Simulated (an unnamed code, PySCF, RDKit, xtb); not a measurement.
# Which structure has the formula CHBSi?, part 2 of 2

Task: start from the formula CHBSi, draw up candidate structures, narrow them down in stages, and characterise the one that lies lowest at 298.15 K.

xtb, the unnamed code and PySCF; isolated molecules.

## Step 13: Density, orbitals and dipole (PBE0/def2-TZVPD)

input.yaml

```yaml
basis:
  gaussian:
    orbitals: def2-TZVPD
crystal:
  periodic: [false, false, false]
  atoms:
    - {symbol: C, position_ang: [0.000000, 0.000000, -0.563847]}
    - {symbol: B, position_ang: [0.000000, 0.000000, 0.818462]}
    - {symbol: Si, position_ang: [0.000000, 0.000000, -2.267412]}
    - {symbol: H, position_ang: [0.000000, 0.000000, 2.012797]}
hamiltonian:
  xc: pbe0
output: {forces: true, orbitals: {seedname: orbitals}}
```

Command:

```
$ dft run input.yaml --threads 1 --pin off --max-ram 2610MiB --events-out events.jsonl --progress --plain --runs-dir runs
```

The program printed (excerpt; [...] marks lines left out):

```text
Warning: RAYON_NUM_THREADS=1 ignored (pool sized by the plan → 1); use --threads N
Functional definition: PBE0
  name "PBE0"
[...]
686 factors; their error is unknown
[...]
mean field -9598.98651740 eV, -352.7562480879 hartree, gradient 3.3e-5 eV, S^2 0.000000; 0 other end points of the search recorded, 0 dependent functions left out
[...]
reference -9598.98654407 eV, -352.7562490677 hartree; 13, 13 occupied and 113, 113 virtual orbitals, 686 factors
Total energy: -9598.98654407 eV, -352.7562490677 hartree
Atom 0 at     0.000000     0.000000    -0.563847 Å, force    -0.000000     0.000000     0.011446 eV/Å
Atom 1 at     0.000000     0.000000     0.818462 Å, force     0.000000    -0.000000    -0.535096 eV/Å
Atom 2 at     0.000000     0.000000    -2.267412 Å, force     0.000000    -0.000000     1.023783 eV/Å
Atom 3 at     0.000000     0.000000     2.012797 Å, force    -0.000000     0.000000    -0.500132 eV/Å
Dipole moment:     0.000000     0.000000     0.018581 e Å
```

Wall time 3.3 s (1 thread of AMD EPYC 7R43 (Zen 3), shared host).

## Step 14: Frequencies after a tight-binding relaxation (GFN2-xTB)

start.xyz

```xyz
4
c914
C      0.000000     0.000000    -0.563847
B      0.000000     0.000000     0.818462
Si     0.000000     0.000000    -2.267412
H      0.000000     0.000000     2.012797
```

Command:

```
$ xtb start.xyz --gfn 2 --ohess tight
```

The program printed (excerpt; [...] marks lines left out):

```text
* xtb version 6.7.1
[...]
          :  # basis functions                  19          :
[...]
          :  # electrons                        12          :
[...]
          :  Hamiltonian                  GFN2-xTB          :
[...]
          :  net charge                          0          :
          :  unpaired electrons                  0          :
[...]
   *** convergence criteria satisfied after 17 iterations ***
[...]
   *** GEOMETRY OPTIMIZATION CONVERGED AFTER 4 ITERATIONS ***
[...]
   *** convergence criteria satisfied after 3 iterations ***
[...]
         ::                     SUMMARY                     ::
         :::::::::::::::::::::::::::::::::::::::::::::::::::::
         :: total energy              -5.476705245386 Eh    ::
         :: gradient norm              0.000413915293 Eh/a0 ::
         :: HOMO-LUMO gap              2.636213233105 eV    ::
         ::.................................................::
         :: SCC energy                -5.578619558785 Eh    ::
         :: -> isotropic ES            0.024738728612 Eh    ::
         :: -> anisotropic ES          0.007218649175 Eh    ::
         :: -> anisotropic XC         -0.017343294600 Eh    ::
         :: -> dispersion             -0.002132568764 Eh    ::
         :: repulsion energy           0.101914313399 Eh    ::
         :: add. restraining           0.000000000000 Eh    ::
         :: total charge               0.000000000000 e     ::
         :::::::::::::::::::::::::::::::::::::::::::::::::::::
[...]
         6        2.0000           -0.3103387              -8.4447 (HOMO)
         7                         -0.2134598              -5.8085 (LUMO)
[...]
     #   Z          covCN         q      C6AA      α(0)
     1   6 C        1.794    -0.316    41.087    10.360
     2   5 B        1.853     0.159    39.132    13.175
     3  14 Si       0.887     0.281   229.870    32.947
     4   1 H        0.944    -0.124     6.463     3.974
[...]
molecular dipole:
                 x           y           z       tot (Debye)
 q only:       -0.000      -0.000      -1.108
   full:       -0.000      -0.000      -0.964       2.451
molecular quadrupole (traceless):
[...]
          | TOTAL ENERGY               -5.476705245333 Eh   |
          | TOTAL ENTHALPY             -5.455739385734 Eh   |
          | TOTAL FREE ENERGY          -5.483887749088 Eh   |
          | GRADIENT NORM               0.000413198659 Eh/α |
[...]
```

## Step 15: Electronic excitations (TD-B3LYP/def2-SVPD)

An in-house driver calls PySCF's response routines at TD-B3LYP/def2-SVPD; it has no typed input.

The program printed:

```text
coarse grid: 4416 points
cycle   1  E = -352.6534501851  dE =  1.899e-01  |g| = 6.399e-01  |ddm| = 3.665e+00
cycle   2  E = -351.6193994903  dE =  1.034e+00  |g| = 1.658e+00  |ddm| = 2.274e+00
cycle   3  E = -352.6898551878  dE = -1.070e+00  |g| = 4.654e-01  |ddm| = 1.985e+00
cycle   4  E = -352.7715249095  dE = -8.167e-02  |g| = 1.458e-01  |ddm| = 7.439e-01
cycle   5  E = -352.7797440591  dE = -8.219e-03  |g| = 1.300e-02  |ddm| = 2.452e-01
cycle   6  E = -352.7798250931  dE = -8.103e-05  |g| = 2.390e-03  |ddm| = 3.117e-02
cycle   7  E = -352.7798269500  dE = -1.857e-06  |g| = 1.680e-04  |ddm| = 3.310e-03
final grid: 39720 points
cycle   8  E = -352.8306776736  dE = -6.959e-06  |g| = 1.540e-03  |ddm| = 4.976e-02
cycle   9  E = -352.8306756451  dE =  2.029e-06  |g| = 3.006e-03  |ddm| = 5.453e-03
cycle  10  E = -352.8306783566  dE = -2.711e-06  |g| = 1.875e-04  |ddm| = 3.108e-03
cycle  11  E = -352.8306783502  dE =  6.425e-09  |g| = 2.176e-04  |ddm| = 4.495e-04
cycle  12  E = -352.8306783710  dE = -2.079e-08  |g| = 1.384e-05  |ddm| = 2.918e-04
cycle  13  E = -352.8306783710  dE = -7.162e-11  |g| = 1.815e-06  |ddm| = 3.760e-05
converged SCF energy = -352.8306783710

Static polarisability (au): isotropic 62.372, principal 44.471 44.471 98.176

Singlet excitations
state   eV       nm        f      main configurations
  1   3.0507    406.4   0.00000   H->L 0.46, H-1->L+1 0.46
  2   3.1785    390.1   0.00000   H->L 0.43, H-1->L+1 0.43
  3   3.1785    390.1   0.00000   H->L+1 0.43, H-1->L 0.43
  4   4.4090    281.2   0.03431   H-2->L 0.92
  5   4.4090    281.2   0.03431   H-2->L+1 0.92
  6   5.4996    225.4   0.70760   H-1->L 0.43, H->L+1 0.43
  7   6.4297    192.8   0.00000   H->L+3 0.49, H-1->L+4 0.49
  8   6.5269    190.0   0.00000   H-1->L+3 0.49, H->L+4 0.49

Triplet excitations (Tamm-Dancoff, eV): 2.4612 2.6778 2.6778
```

The roots found:

```csv
excited state,energy (eV),strength
1,3.051,0.0000
2,3.179,0.0000
3,3.179,0.0000
4,4.409,0.0343
5,4.409,0.0343
6,5.500,0.7076
7,6.430,0.0000
8,6.527,0.0000
```

## Step 16: NMR shieldings (GIAO PBE0/pcSseg-1)

An in-house driver calls PySCF's response routines at GIAO PBE0/pcSseg-1; it has no typed input.

The program printed:

```text
coarse grid: 4416 points
cycle   1  E = -352.5840847748  dE =  1.928e-01  |g| = 6.031e-01  |ddm| = 1.908e+00
cycle   2  E = -351.8832328654  dE =  7.009e-01  |g| = 1.448e+00  |ddm| = 1.657e+00
cycle   3  E = -352.6419295234  dE = -7.587e-01  |g| = 3.531e-01  |ddm| = 1.453e+00
cycle   4  E = -352.6890310972  dE = -4.710e-02  |g| = 1.100e-01  |ddm| = 3.983e-01
cycle   5  E = -352.6932860014  dE = -4.255e-03  |g| = 1.066e-02  |ddm| = 1.073e-01
cycle   6  E = -352.6933413177  dE = -5.532e-05  |g| = 1.166e-03  |ddm| = 1.635e-02
cycle   7  E = -352.6933417309  dE = -4.132e-07  |g| = 1.708e-04  |ddm| = 1.081e-03
final grid: 39720 points
cycle   8  E = -352.7102063337  dE = -6.209e-06  |g| = 3.633e-03  |ddm| = 1.170e-02
cycle   9  E = -352.7101897006  dE =  1.663e-05  |g| = 7.673e-03  |ddm| = 9.101e-03
cycle  10  E = -352.7102105425  dE = -2.084e-05  |g| = 7.005e-04  |ddm| = 6.885e-03
cycle  11  E = -352.7102106556  dE = -1.131e-07  |g| = 3.972e-04  |ddm| = 1.004e-03
cycle  12  E = -352.7102107130  dE = -5.737e-08  |g| = 1.837e-05  |ddm| = 3.082e-04
cycle  13  E = -352.7102107131  dE = -4.172e-11  |g| = 6.615e-06  |ddm| = 2.193e-05
converged SCF energy = -352.7102107131

GIAO shielding tensors (ppm)
atom      isotropic    diamagn.    paramagn.     s11        s22        s33       span
  0 C       16.599     264.743    -248.144   -117.909   -117.909    285.613    403.522
  1 B       94.155     204.428    -110.273     33.834     33.834    214.795    180.961
  2 Si     118.372     879.102    -760.730   -261.383   -261.382    877.882   1139.265
  3 H       29.419      28.490       0.929     26.035     26.035     36.187     10.152
```

Isotropic shieldings, averaged over atoms that the bond graph makes equivalent (absolute, not shifts):

```csv
atoms,shielding (ppm)
C1,16.6
B2,94.2
Si3,118.4
H4,29.42
```

## Step 17: The cation at the same geometry (PBE0/def2-TZVPD)

input.yaml

```yaml
crystal:
  periodic: [false, false, false]
  atoms:
    - symbol: C
      position_ang: [0.000000, 0.000000, -0.563847]
    - symbol: B
      position_ang: [0.000000, 0.000000, 0.818462]
    - symbol: Si
      position_ang: [0.000000, 0.000000, -2.267412]
    - symbol: H
      position_ang: [0.000000, 0.000000, 2.012797]
basis:
  gaussian:
    orbitals: def2-TZVPD
total_charge: 1
magnetization:
  spin_polarized: true
  initial_magnetization: 1
hamiltonian:
  xc: {name: PBE0}
```

Command:

```
$ dft run input.yaml --threads 1 --pin off --max-ram 2610MiB --events-out events.jsonl --progress --plain --runs-dir runs
```

The program printed:

```text
Warning: RAYON_NUM_THREADS=1 ignored (pool sized by the plan → 1); use --threads N
Functional definition: PBE0
  name "PBE0"
  parameter a = 0.25
  parameter kappa = 0.804
  parameter beta = 0.06672455060314922
  exchange = (1 - a)*pbe_x(kappa = kappa, mu = beta*pi^2/3) + a*exact_x
  correlation = pbe_c(beta = beta)
686 factors; their error is unknown
mean field evaluation 1: about -9565.2551 eV, gradient 6.5e1 eV
mean field evaluation 2: about -9442.8696 eV, gradient 1.2e2 eV
mean field evaluation 4: about -9581.4455 eV, gradient 3.1e1 eV
mean field evaluation 8: about -9588.7506 eV, gradient 1.1e-1 eV
mean field evaluation 16: about -9588.7602 eV, gradient 4.0e-3 eV
mean field evaluation 32: about -9589.7062 eV, gradient 4.2e-3 eV
mean field evaluation 64: about -9588.8077 eV, gradient 1.2e0 eV
mean field -9589.70620075 eV, -352.4152027411 hartree, gradient 1.1e-5 eV, S^2 0.753469; 5 other end points of the search recorded, 0 dependent functions left out
reference -9589.70622667 eV, -352.4152036938 hartree; 13, 12 occupied and 113, 114 virtual orbitals, 686 factors
Total energy: -9589.70622667 eV, -352.4152036938 hartree
```

It took 17 s on 1 thread of AMD EPYC 7R43 (Zen 3), shared host.

Difference from the parent: 9.28 eV.

## Step 18: The anion at the same geometry (PBE0/def2-TZVPD)

input.yaml

```yaml
crystal:
  periodic: [false, false, false]
  atoms:
    - {symbol: C, position_ang: [0.000000, 0.000000, -0.563847]}
    - {symbol: B, position_ang: [0.000000, 0.000000, 0.818462]}
    - {symbol: Si, position_ang: [0.000000, 0.000000, -2.267412]}
    - {symbol: H, position_ang: [0.000000, 0.000000, 2.012797]}
basis:
  gaussian: {orbitals: def2-TZVPD}
hamiltonian: {xc: pbe0}
scf: {lower_state_search: "off"}
magnetization: {spin_polarized: true, initial_magnetization: 1}
total_charge: -1
```

Command:

```
$ dft run input.yaml --threads 1 --pin off --max-ram 2610MiB --events-out events.jsonl --progress --plain --runs-dir runs
```

The program printed (excerpt; [...] marks lines left out):

```text
Warning: RAYON_NUM_THREADS=1 ignored (pool sized by the plan → 1); use --threads N
Functional definition: PBE0
  name "PBE0"
[...]
686 factors; their error is unknown
[...]
mean field -9599.73797866 eV, -352.7838637797 hartree, gradient 5.1e-6 eV, S^2 0.774360; 0 other end points of the search recorded, 0 dependent functions left out
reference -9599.73800789 eV, -352.7838648539 hartree; 14, 13 occupied and 112, 113 virtual orbitals, 686 factors
Total energy: -9599.73800789 eV, -352.7838648539 hartree
Checks for a lower state left out: stability, starts, cluster_reference, orbital_swaps, neighbouring_geometries, increment
```

Wall time 2.9 s (1 thread of AMD EPYC 7R43 (Zen 3), shared host).

Parent less the species with the added electron: 0.75 eV.

## Step 19: The triplet at the same geometry (PBE0/def2-TZVPD)

input.yaml

```yaml
basis:
  gaussian:
    orbitals: def2-TZVPD
crystal:
  periodic: [false, false, false]
  atoms:
    - symbol: C
      position_ang: [0.000000, 0.000000, -0.563847]
    - symbol: B
      position_ang: [0.000000, 0.000000, 0.818462]
    - symbol: Si
      position_ang: [0.000000, 0.000000, -2.267412]
    - symbol: H
      position_ang: [0.000000, 0.000000, 2.012797]
magnetization:
  spin_polarized: true
  initial_magnetization: 2
hamiltonian:
  xc: {name: PBE0}
```

Command:

```
$ dft run input.yaml --threads 1 --pin off --max-ram 2610MiB --events-out events.jsonl --progress --plain --runs-dir runs
```

The program printed:

```text
Warning: RAYON_NUM_THREADS=1 ignored (pool sized by the plan → 1); use --threads N
Functional definition: PBE0
  name "PBE0"
  parameter a = 0.25
  parameter kappa = 0.804
  parameter beta = 0.06672455060314922
  exchange = (1 - a)*pbe_x(kappa = kappa, mu = beta*pi^2/3) + a*exact_x
  correlation = pbe_c(beta = beta)
686 factors; their error is unknown
mean field evaluation 1: about -9581.0651 eV, gradient 4.9e1 eV
mean field evaluation 2: about -9459.3870 eV, gradient 1.1e2 eV
mean field evaluation 4: about -9592.6790 eV, gradient 2.0e1 eV
mean field evaluation 8: about -9595.8501 eV, gradient 1.1e-1 eV
mean field evaluation 16: about -9595.8602 eV, gradient 1.2e-3 eV
mean field evaluation 32: about -9595.8601 eV, gradient 1.2e0 eV
mean field evaluation 64: about -9596.5616 eV, gradient 5.0e-6 eV
mean field -9596.56160378 eV, -352.6671341558 hartree, gradient 5.0e-6 eV, S^2 2.010910; 4 other end points of the search recorded, 0 dependent functions left out
reference -9596.56163280 eV, -352.6671352222 hartree; 14, 12 occupied and 112, 114 virtual orbitals, 686 factors
Total energy: -9596.56163280 eV, -352.6671352222 hartree
```

It took 20 s on 1 thread of AMD EPYC 7R43 (Zen 3), shared host.

It lies 2.42 eV above the singlet.

## Step 20: Stability of the closed-shell solution (PBE0/def2-SVP)

input.py

```python
from pyscf import gto, dft

molecule = gto.M(
    atom='C 0.000000 0.000000 -0.563847; B 0.000000 0.000000 0.818462; Si 0.000000 0.000000 -2.267412; H 0.000000 0.000000 2.012797',
    verbose=3,
    max_memory=1860,
    basis='def2-svp',
)

mf = dft.RKS(molecule)
mf.xc = 'pbe0'
mf = mf.density_fit(auxbasis='def2-universal-jkfit')
mf.grids.level = 3
mf.max_cycle = 100
mf.kernel()
if not mf.converged:
    mf = mf.newton().run(mf.mo_coeff, mf.mo_occ)

etot = mf.e_tot
print(f'total energy: {etot:.8f} hartree')
mo_i, mo_e, stable_i, stable_e = mf.stability(internal=True, external=True, return_status=True)
print('stable: internal', stable_i, 'external', stable_e)
```

Command:

```
$ OMP_NUM_THREADS=1 python input.py
```

The program printed:

```text
converged SCF energy = -352.588516563814
total energy: -352.58851656 hartree
<class 'pyscf.df.df_jk.DFRKS'> wavefunction is stable in the internal stability analysis
<class 'pyscf.df.df_jk.DFRKS'> wavefunction is stable in the real -> complex stability analysis
<class 'pyscf.df.df_jk.DFRKS'> wavefunction is stable in the RHF/RKS -> UHF/UKS stability analysis
stable: internal True external True
```

## Step 21: Summary of results

The summary covers parts 1 to 2.

| quantity | value |
| --- | --- |
| lowest structure found | B=C=[Si], singlet, C∞v |
| next finalist | [B]1[CH][Si]1 ‡, singlet, 17.3 kcal/mol higher in G |
| share at equilibrium, among the finalists | 100.0 % |
| funnel | 15 starts, 8 minima at GFN2-xTB, 6 screening runs, 1 rescued, 3 relaxed, 3 ranked |
| harmonic wavenumbers, lowest and highest (PBE-D3(BJ)/def2-SVP) | 138 and 2765 cm⁻¹ |
| rotational constants, same geometry | 0.1849 cm⁻¹ |
| dipole moment (PBE0/def2-TZVPD) | 0.09 D |
| HOMO energy (PBE0/def2-TZVPD) | -7.29 eV |
| LUMO energy (PBE0/def2-TZVPD) | -2.51 eV |
| HOMO–LUMO gap (PBE0/def2-TZVPD) | 4.77 eV |
| lowest excitation (TD-B3LYP/def2-SVPD) | 3.05 eV (f = 0.000) |
| lowest triplet excitation, same level, Tamm-Dancoff | 2.46 eV |
| vertical ionisation energy | 9.28 eV |
| vertical electron affinity | 0.75 eV |
| vertical triplet less singlet | +2.42 eV |

**Reading.** `B=C=[Si]` comes out lowest. The margin of 17.3 kcal/mol over the next finalist is beyond the usual error of the last level; it says nothing of structures that weren't ranked. r2SCAN-D4/def2-SVP, PBE-D3(BJ)/def2-SVP, HF/def2-TZVPP and MP2/def2-TZVPP already put its bonding pattern lowest among the structures in one piece. A large T1 diagnostic among the finalists warns that one reference determinant may not suffice. It concerns: the finalist [CH][B][Si] ‡ (singlet). Lowest found is not proven lowest: the search is finite, and each finalist counts with one conformer.

‡ marks the bonded skeleton alone, with all bonds drawn single: no Lewis structure was assigned that passes a check against the bond lengths.
